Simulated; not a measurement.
How the surface energy of the (110) face of bcc V moves with the method

No measured value is used here.

```tsv
level (code)	value (J/m²)
LDA	2.80
PBE	…
r²SCAN	2.66
HSE06	2.69
```

**Question.** What belongs in the gaps?

**Answer.** 
- PBE, value (J/m²): 2.43

Computed faces are unreconstructed. HSE06: exact exchange on metals is sensitive to the k mesh and can open a false gap. Values are at the level's own equilibrium cell; HSE06 at the r²SCAN cell. The program's density-functional and Hartree–Fock values are scalar-relativistic unless marked +SOC, with PAW data made under PBE.
